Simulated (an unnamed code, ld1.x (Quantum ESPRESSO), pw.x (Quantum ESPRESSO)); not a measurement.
# From atom to crystal: PAW potential for S (Z = 16)

ld1.x (Quantum ESPRESSO) 7.5 input, shortened:

```
&input
   title='S', zed=16., rel=1, dft='PBE', iswitch=3,
   config='[Ne] 3s2 3p4 3d-2'
 /
 &inputp
   pseudotype=3, lpaw=.true., tm=.true., lloc=-1, rcloc=1.84,
   nlcc=.true., new_core_ps=.true.,
   which_augfun='PSQ', rmatch_augfun_nc=.true.
 /
5
3S  1  0   2.00   0.00  1.15  1.55  0.0
3S  1  0   0.00   2.50  1.15  1.55  0.0
3P  2  1   4.00   0.00  1.15  1.25  0.0
3P  2  1   0.00  -0.10  1.15  1.25  0.0
3D  3  2  -2.00   0.30  1.40  1.60  0.0
 &test
   configts(1)='3s2 3p4'
 /
```

Crystal test: fcc S in pw.x 7.5, no spin, 14³ k-points, Fermi–Dirac smearing 0.01 Ry, cutoffs 45/560 Ry. The reference is all-electron LAPW (unnamed code) with the same functional, mesh and smearing; V0 and B0 come from Birch–Murnaghan fits to the pressures at five volumes. Errors are pseudo minus all-electron; Δ is the rms difference of the E(V) curves that follow from these fits, minima aligned, over ±6 % about the mean V0. Mesh and smearing are coarse, so the numbers serve the comparison and aren't converged zero-temperature values; the lattice is a test structure that the element need not adopt.

All-electron: a0 = 3.994 Å (V0 = 15.92 Å³/atom), B0 = 76.3 GPa.

Question: How far does the potential miss the all-electron equation of state?

Answer: converged, but broken (pressure over 100 GPa off). The pressure does not cross zero within the volumes sampled, so no fit is given. Note: ghost state, extra bound levels that the all-electron valence spectrum of the same l lacks: p at -158.6 eV. A true bound ghost makes a file unfit for plane-wave use. A pressure error of this size marks a broken potential; the numbers have no physical meaning.

```
V (Å³/atom)  P all-electron (GPa)  P pseudo (GPa)
     15.144                  4.26         -122.69
     15.542                  1.94         -119.44
     15.941                 -0.09         -116.37
     16.340                 -1.87         -113.50
     16.738                 -3.42         -111.11
```

Question: At the middle volume, how do free energy and pressure move when the wave cutoff is lowered (ecutrho held at 560 Ry)?

Answer:

```json
{"cutoff (Ry)": "20", "shift of F (meV/atom)": "+425786.8", "shift of P (GPa)": "-10612.18"}
{"cutoff (Ry)": "27", "shift of F (meV/atom)": "+89154.9", "shift of P (GPa)": "-3556.21"}
{"cutoff (Ry)": "36", "shift of F (meV/atom)": "+11159.7", "shift of P (GPa)": "-555.34"}
```

The run at the middle volume (104 k-points, 19 iterations) took about 18 s on one core of a shared host (Neoverse-V2, 96 threads, 742 GiB, load 65).
